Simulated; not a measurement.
**Loss of CH4: C4H11N → C3H7N + CH4**

Species: C4H11N (isobutylamine) `CC(C)CN`, singlet; C3H7N `C=CCN`, singlet; CH4 (methane) `C`, singlet. 

Shapes, held fixed at every level: PBE0-D4/def2-TZVP. Flexible molecules stand in one conformer, not always the lowest. Programs: an electronic-structure code. The zero-point and thermal change to 298 K, harmonic and unscaled (PBE0-D4/def2-TZVP), is -12.8 kJ/mol.

Task: Estimate ΔH(298 K) of this reaction.

Result: The highest level, CCSD(T)/CBS estimate, gives ΔH(298 K) = +89.2 kJ/mol; the levels span +75.3 to +109.1. The column of differences is taken from that level and isn't an error. No measured value is set beside it here. The CBS estimate extrapolates MP2 from def2-TZVPP and def2-QZVPP and adds CCSD(T) − MP2 in the triple-zeta set, cores frozen.

| level | kind | ΔH(298 K) (kJ/mol) | less CCSD(T)/CBS estimate |
| --- | --- | --- | --- |
| B3LYP-D4/def2-TZVPP | global hybrid | +77.2 | -12.0 |
| BHLYP-D4/def2-TZVPP | global hybrid | +87.9 | -1.3 |
| B2PLYP/def2-TZVPP | double hybrid | +75.3 | -13.9 |
| MP2/def2-SVP | perturbation theory | +109.1 | +19.9 |
| CCSD(T)/def2-SVP | coupled cluster or CI | +98.3 | +9.1 |
| CCSD/def2-SVP | coupled cluster or CI | +98.0 | +8.8 |
| CCSD(T)/CBS estimate | coupled cluster or CI | +89.2 | 0.0 |

Cost: 15 of the runs behind this (inputs of 5 to 16 atoms) needed 0.2 s to 4.1 min of wall time each (median 3.2 s), on 2 to 4 threads (processor not recorded). Of these: BHLYP-D4/def2-TZVPP single point (3 runs), 0.25 to 3.7 s each; PBE0-D4/def2-TZVP vibrational analysis (3 runs), 1.7 s to 4.1 min each. Each time covers all that its run computed. The program was a development build.
